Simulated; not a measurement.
Input (CCSD(T)/aug-cc-pVDZ):

Input:
```yaml
crystal:
  periodic: [false, false, false]
  atoms:
    - {symbol: N, position_ang: [-1.06982458, 0.19432482, 0.10751560]}
    - {symbol: C, position_ang: [0.27236484, 0.31364904, -0.04785169]}
    - {symbol: O, position_ang: [1.05073958, -0.61125119, -0.08188812]}
    - {symbol: H, position_ang: [-1.47667231, -0.72197082, 0.20424856]}
    - {symbol: H, position_ang: [-1.66665177, 1.00198023, 0.12805939]}
    - {symbol: H, position_ang: [0.59199050, 1.36783209, -0.14270206]}
basis:
  gaussian:
    orbitals: aug-cc-pVDZ
magnetization: {spin_polarized: false}
correlation: {method: ccsd_t, electrons: outside_noble_gas}
output: {forces: true}
```

Output:

```
Functional definition: HF
integrals: 0.11 GiB planned
938 factors; integrals over basis functions are off by at most 5.6e-4 eV
mean field: 0.22 GiB planned
mean field evaluation 1: about -4594.4872 eV, gradient 4.0e1 eV
mean field evaluation 2: about -4594.4880 eV, gradient 4.0e1 eV
mean field evaluation 4: about -4597.6864 eV, gradient 4.1e0 eV
mean field evaluation 8: about -4597.7403 eV, gradient 3.8e-1 eV
mean field evaluation 16: about -4597.6858 eV, gradient 4.1e0 eV
mean field -4597.74181155 eV, -168.9638951131 hartree, gradient 1.5e-6 eV, S^2 0.000000; 0 other end points of the search recorded, 0 dependent functions left out
3 core orbitals not correlated
reference -4597.74181155 eV, -168.9638951131 hartree; 9, 9 occupied and 84, 84 virtual orbitals, 938 factors
densities: 0.53 GiB planned
second order -13.86778280 eV of doubles, -0.00000000 eV of singles
coupled cluster: 0.37 GiB planned
cycle   1  -13.84014405 eV  change    2.8e-2 eV  update   1.0e-1
cycle   2  -14.21150867 eV  change   -3.7e-1 eV  update   3.1e-2
cycle   3  -14.32123297 eV  change   -1.1e-1 eV  update   1.8e-2
cycle   4  -14.31753923 eV  change    3.7e-3 eV  update   4.8e-3
cycle   5  -14.31332093 eV  change    4.2e-3 eV  update   2.2e-3
cycle   6  -14.31384020 eV  change   -5.2e-4 eV  update   6.9e-4
cycle   7  -14.31381330 eV  change    2.7e-5 eV  update   2.9e-4
cycle   8  -14.31362954 eV  change    1.8e-4 eV  update   1.1e-4
cycle   9  -14.31360940 eV  change    2.0e-5 eV  update   4.1e-5
cycle  10  -14.31363877 eV  change   -2.9e-5 eV  update   1.9e-5
cycle  11  -14.31362003 eV  change    1.9e-5 eV  update   7.1e-6
cycle  12  -14.31362298 eV  change   -3.0e-6 eV  update   2.7e-6
perturbative correction -0.51701213 eV, -0.0189998453 hartree
the calculation of the forces begins
Total energy: -4612.57244666 eV, -169.5089109010 hartree
Atom 0 at    -1.069825     0.194325     0.107516 Å, force    -0.529669    -0.072472     0.062744 eV/Å
Atom 1 at     0.272365     0.313649    -0.047852 Å, force    -0.265089     0.988948    -0.026418 eV/Å
Atom 2 at     1.050740    -0.611251    -0.081888 Å, force     1.006101    -1.211103    -0.043114 eV/Å
Atom 3 at    -1.476672    -0.721971     0.204249 Å, force    -0.128411    -0.291210     0.030644 eV/Å
Atom 4 at    -1.666652     1.001980     0.128059 Å, force    -0.183191     0.268269     0.005157 eV/Å
Atom 5 at     0.591990     1.367832    -0.142702 Å, force     0.100259     0.317567    -0.029013 eV/Å
Dipole moment:    -0.679946     0.424043     0.051384 e Å
```
